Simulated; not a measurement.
Input:

Input:
```yaml
crystal:
  periodic: [false, false, false]
  atoms:
    - {symbol: C, position_ang: [-0.69272317, 0.11838624, -0.00471318]}
    - {symbol: N, position_ang: [0.69817852, -0.11549684, -0.01936428]}
    - {symbol: H, position_ang: [-1.22204869, -0.63877871, -0.58426364]}
    - {symbol: H, position_ang: [-0.91948182, 1.14289724, -0.30190122]}
    - {symbol: H, position_ang: [-1.04052385, 0.01034810, 1.04968316]}
    - {symbol: H, position_ang: [1.08188890, -1.05423543, -0.13393290]}
    - {symbol: H, position_ang: [1.36925485, 0.63792927, 0.13424367]}
basis:
  gaussian:
    orbitals: aug-cc-pVDZ
total_charge: 1
magnetization: {spin_polarized: true, initial_magnetization: 1}
correlation: {method: ccsd_t, electrons: outside_noble_gas}
output: {forces: true}
```

Which total energy does the run end on?

-95.28570 Eh (CCSD(T)/aug-cc-pVDZ). The basis has 91 functions.
